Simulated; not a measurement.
Cubic perovskite KNbO₃ (cubic high-temperature phase), treated with LDA (plane waves, PAW).

Settings: plane-wave cutoff 520 eV, 8×8×8 k mesh, Fermi–Dirac smearing 0.01 eV, no spin polarisation, scalar-relativistic PAW data made under PBE.

Pressure at four volumes; x = ln(V/12.359 Å³). One pressure is withheld.

```
V (Å³/atom)        x  P (GPa)
-----------  -------  -------
11.618       -0.0618        ?
11.865       -0.0408     9.18
12.359        0.0000     0.00
13.101        0.0583   -10.49
```

Q: Pass a parabola P(x) through the three rows shown, estimate the bulk modulus and its pressure derivative near zero pressure, and predict the withheld pressure.

A: Slopes between the rows: (0.00 − (9.18))/(0.0000 − (-0.0408)) = -225.00 and (-10.49 − (0.00))/(0.0583 − (0.0000)) = -179.93 GPa. Their difference over the span 0.0991 is c = 45.07/0.0991 = 454.8 GPa, so P(x) = 9.18 + (-225.00)(x − (-0.0408)) + 454.8 (x − (-0.0408))(x − (0.0000)). At the middle row B = −dP/dx = −[-225.00 + 454.8 × 0.0408] = 206.4 GPa, and B′ = dB/dP = 2c/B = 4.4. At x = -0.0618 the parabola gives 14.50 GPa; the run gives 14.57 GPa. The Birch–Murnaghan fit to the energies at all volumes has B0 = 205 GPa and B′ = 4.5.

Note: the relaxation could not lower the start's symmetry, so the cell can be a saddle point above a distorted one.
